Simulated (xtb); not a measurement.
C2H5O, doublet, geometry from GFN2-xTB of the parent state (a state made from the parent by changing its charge; the spin is typed, not shown lowest); xtb 6.7.1 with GFN2-xTB.

Input for xtb:
```
$ xtb mol.xyz --gfn 2 --chrg 0 --uhf 1 --json

# file mol.xyz
8

C      1.14079889    -0.41047783    -0.00910137
C     -0.15104036     0.49608328    -0.00011144
O     -1.28599144    -0.12785782     0.01201976
H      0.01912236     1.20779716     0.90182864
H      0.00273178     1.20239996    -0.90920924
H      2.05088849     0.19671438    -0.01914757
H      1.14631297    -1.04620846     0.87611273
H      1.13032475    -1.05147317    -0.89046572
```

It wrote (shortened):

```
   ID    Z sym.   atoms
    1    6 C      1, 2
    2    8 O      3
    3    1 H      4-8

           -------------------------------------------------
          |                Calculation Setup                |
           -------------------------------------------------

           -------------------------------------------------
          |                 G F N 2 - x T B                 |
           -------------------------------------------------

          ...................................................
          :                      SETUP                      :
          :.................................................:
          :  # basis functions                  17          :
          :  # atomic orbitals                  17          :
          :  # shells                           11          :
          :  # electrons                        19          :
          :  max. iterations                   250          :
          :  Hamiltonian                  GFN2-xTB          :
          :  restarted?                      false          :
          :  GBSA solvation                  false          :
          :  PC potential                    false          :
          :  electronic temp.          300.0000000     K    :
          :  accuracy                    1.0000000          :
          :  -> integral cutoff          0.2500000E+02      :
          :  -> integral neglect         0.1000000E-07      :
          :  -> SCF convergence          0.1000000E-05 Eh   :
          :  -> wf. convergence          0.1000000E-03 e    :
          :  Broyden damping             0.4000000          :
          :  net charge                          0          :
          :  unpaired electrons                  1          :
          ...................................................

 iter      E             dE          RMSdq      gap      omega  full diag
   1    -10.8677445 -0.108677E+02  0.317E+00   12.64       0.0  T
   2    -10.8854161 -0.176715E-01  0.179E+00   11.98       1.0  T
   3    -10.8867763 -0.136022E-02  0.964E-01   12.34       1.0  T
   4    -10.8875130 -0.736708E-03  0.170E-01   12.33       1.0  T
   5    -10.8875395 -0.265018E-04  0.967E-02   12.32       1.0  T
   6    -10.8875441 -0.462330E-05  0.386E-02   12.32       1.0  T
   7    -10.8875453 -0.119761E-05  0.116E-02   12.31       3.1  T
   8    -10.8875454 -0.673418E-07  0.183E-03   12.32      19.3  T
   9    -10.8875454 -0.369845E-08  0.132E-03   12.32      26.8  T
  10    -10.8875454 -0.912727E-08  0.888E-05   12.32     398.3  T
  11    -10.8875454 -0.180176E-10  0.288E-05   12.32    1226.4  T

   *** convergence criteria satisfied after 11 iterations ***

         :::::::::::::::::::::::::::::::::::::::::::::::::::::
         ::                     SUMMARY                     ::
         :::::::::::::::::::::::::::::::::::::::::::::::::::::
         :: total energy             -10.789727880808 Eh    ::
         :: gradient norm              0.046845853225 Eh/a0 ::
         :: HOMO-LUMO gap             12.317056160262 eV    ::
         ::.................................................::
         :: SCC energy               -10.887545129988 Eh    ::
         :: -> isotropic ES            0.025989641056 Eh    ::
         :: -> anisotropic ES          0.002756565919 Eh    ::
         :: -> anisotropic XC          0.002547759971 Eh    ::
         :: -> dispersion             -0.002311268056 Eh    ::
         :: repulsion energy           0.097817249179 Eh    ::
         :: add. restraining           0.000000000000 Eh    ::
         :: total charge               0.000000000000 e     ::
         :::::::::::::::::::::::::::::::::::::::::::::::::::::

           -------------------------------------------------
          |                Property Printout                |
           -------------------------------------------------

    * Orbital Energies and Occupations

         #    Occupation            Energy/Eh            Energy/eV
      -------------------------------------------------------------
         1        2.0000           -0.6933846             -18.8680
         2        2.0000           -0.6314292             -17.1821
         3        2.0000           -0.5923574             -16.1189
         4        2.0000           -0.5511093             -14.9964
         5        2.0000           -0.5402696             -14.7015
         6        2.0000           -0.5170286             -14.0691
         7        2.0000           -0.4783566             -13.0167
         8        2.0000           -0.4775450             -12.9947
         9        1.9049           -0.4043641             -11.0033
        10        1.0951           -0.4000841             -10.8868 (HOMO)
        11                          0.0525594               1.4302 (LUMO)
        12                          0.0620926               1.6896
        13                          0.0746640               2.0317
        14                          0.1572019               4.2777
        15                          0.1843376               5.0161
        16                          0.2150781               5.8526
        17                          0.3353976               9.1266
      -------------------------------------------------------------
                  HL-Gap            0.4526435 Eh           12.3171 eV
             Fermi-level           -0.2879932 Eh           -7.8367 eV

     #   Z          covCN         q      C6AA      α(0)
     1   6 C        3.742    -0.131    23.092     6.856
     2   6 C        3.639     0.133    18.758     6.230
     3   8 O        0.855    -0.354    20.782     6.112
     4   1 H        0.908     0.093     1.852     2.129
     5   1 H        0.908     0.093     1.852     2.129
     6   1 H        0.924     0.039     2.468     2.457
     7   1 H        0.925     0.063     2.159     2.298
     8   1 H        0.925     0.063     2.159     2.298

 Mol. C6AA /au·bohr⁶  :        435.579909
 Mol. C8AA /au·bohr⁸  :       8937.041056
 Mol. α(0) /au        :         30.507665

Wiberg/Mayer (AO) data.
largest (>0.10) Wiberg bond orders for each atom

 ---------------------------------------------------------------------------
     #   Z sym  total        # sym  WBO       # sym  WBO       # sym  WBO
 ---------------------------------------------------------------------------
     1   6 C    3.959 --     6 H    0.990     7 H    0.975     8 H    0.975
                             2 C    0.957
     2   6 C    3.943 --     3 O    1.334     1 C    0.957     5 H    0.824
                             4 H    0.824
     3   8 O    1.590 --     2 C    1.334
     4   1 H    0.944 --     2 C    0.824
     5   1 H    0.944 --     2 C    0.824
     6   1 H    0.998 --     1 C    0.990
     7   1 H    0.993 --     1 C    0.975
     8   1 H    0.993 --     1 C    0.975
 ---------------------------------------------------------------------------

Topologies differ in total number of bonds
Writing topology from bond orders to xtbtopo.mol

molecular dipole:
                 x           y           z       tot (Debye)
 q only:        0.967       0.498      -0.010
   full:        1.163       0.640      -0.012       3.374
molecular quadrupole (traceless):
                xx          xy          yy          xz          yz          zz
 q only:       -2.713      -0.752       1.797       0.035       0.004       0.915
  q+dip:       -4.363      -0.843       2.268       0.061       0.007       2.095
   full:       -4.152      -0.948       2.079       0.059       0.009       2.072

           -------------------------------------------------
          | TOTAL ENERGY              -10.789727880808 Eh   |
          | GRADIENT NORM               0.046845853225 Eh/α |
          | HOMO-LUMO GAP              12.317056160262 eV   |
           -------------------------------------------------

normal termination of xtb
```
